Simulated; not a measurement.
## Which isomer of C4H5N gives these data?

These gas-phase data were calculated for one isomer of C4H5N at B3LYP/def2-SVP (harmonic, unscaled wavenumbers; equilibrium rotational constants with average atomic masses):

```
rotational constants            : 15.95, 3.404, 3.224 GHz
all wavenumbers above 1500 cm⁻¹ : 3237, 3228, 3159, 3137, 3134, 2371
```

Candidates:

(1) `C1=CCN=C1`, a singlet
(2) `C/C=C/C#N`, a singlet
(3) `N#CC1CC1`, a singlet
(4) `c1cc[nH]c1`, a singlet

Q: Which structure fits? Where the bands don't settle it, estimate the moments of inertia from typical bond lengths.

A: Candidate (3). No mode falls between 3250 and 3800 cm⁻¹, where the N–H stretch of (4) would stand. The band at 2371 cm⁻¹ lies where the C≡N stretch is expected; (1) has no mode between 2050 and 2420 cm⁻¹. The rotational constants decide the rest: (2) would give 38.38, 2.272, 2.174 GHz.

The same quantities for all candidates:

```tsv
	rotational constants (GHz)	wavenumbers above 1500 cm⁻¹	E above the lowest, B3LYP/def2-SVP (kcal/mol)
(1)	9.064, 8.395, 4.479	3235, 3213, 3158, 3056, 3023, 1667, 1562	18.1
(2)	38.38, 2.272, 2.174	3162, 3156, 3126, 3083, 3021, 2354, 1712	14.7
(3)	15.95, 3.404, 3.224	3237, 3228, 3159, 3137, 3134, 2371	24.4
(4)	9.118, 8.959, 4.519	3664, 3264, 3259, 3244, 3233, 1584, 1510	0.0
```

Harmonic stretches to hydrogen usually lie a few per cent above observed fundamentals. Programs: an electronic-structure code.

Time and hardware: 8 timed runs behind this (inputs of 10 atoms) took 8.4 to 77 s of wall time each (median 37 s), on 4 threads of Intel Xeon Platinum 8259CL (Skylake/Cascade Lake). Launch command: `dft run input.yaml --threads 4 --pin off --max-ram 8700MiB --events-out events.jsonl --progress --plain --runs-dir runs`. The hosts were shared, so the times are rough. The program was a development build.
